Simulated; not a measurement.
C$_{4}$H$_{4}$S, triplet, at a GFN2-xTB geometry (a higher spin typed on purpose: for a closed-shell molecule this is an excited state). Base run: R2SCAN/STO-3G run with an electronic-structure code.

The program was given this input:
Input:
```yaml
crystal:
  periodic: [false, false, false]
  atoms:
    - {symbol: C, position_ang: [0.35092478, -1.44730662, 0.17002423]}
    - {symbol: C, position_ang: [-0.95647938, -1.13310453, 0.21903019]}
    - {symbol: C, position_ang: [-1.19845781, 0.28467556, 0.04537170]}
    - {symbol: S, position_ang: [0.28246175, 1.20363624, -0.18147496]}
    - {symbol: C, position_ang: [1.19697211, -0.29100648, -0.04441717]}
    - {symbol: H, position_ang: [0.77466952, -2.42903399, 0.27239484]}
    - {symbol: H, position_ang: [-1.77115108, -1.81720929, 0.36782085]}
    - {symbol: H, position_ang: [-2.14437716, 0.78394528, 0.04428006]}
    - {symbol: H, position_ang: [2.26371244, -0.27542949, -0.12095013]}
basis:
  gaussian:
    orbitals: STO-3G
hamiltonian:
  xc: r2scan
magnetization: {spin_polarized: true, initial_magnetization: 2}
```

The base run was repeated with changes; each row names its change, and settings that it needs were set with it.

```csv
change,ΔE vs base (eV),<S^2>
base,0.00,2.007
charge = 1; multiplicity = 2,3.32,0.789
charge = 0; multiplicity = 5,…,…
charge = 1; multiplicity = 4,7.27,3.757
charge = 0; multiplicity = 7,15.77,12.019
reference = restricted open-shell,…,…
charge = 2; multiplicity = 3,18.57,2.004
charge = 1; multiplicity = 4; reference = restricted open-shell,7.33,3.750
charge = 0; multiplicity = 7; reference = restricted open-shell,15.94,12.000
charge = 0; multiplicity = 1,-3.06,0.000
charge = -1; multiplicity = 2,…,…
```

**Question.** Some entries are withheld; supply them.

**Answer.** 
- charge = 0; multiplicity = 5, ΔE vs base (eV): 6.26
- charge = 0; multiplicity = 5, <S^2>: 6.012
- reference = restricted open-shell, ΔE vs base (eV): 0.06
- reference = restricted open-shell, <S^2>: 2.000
- charge = -1; multiplicity = 2, ΔE vs base (eV): 2.09
- charge = -1; multiplicity = 2, <S^2>: 0.765

All states are at the same geometry, so the differences are vertical. Another spin state of an ion may lie lower. Anions depend strongly on diffuse functions, and one that lies above the neutral species isn't bound at this level. A row whose <S^2> is well above S(S+1) is a mixture of spin states.
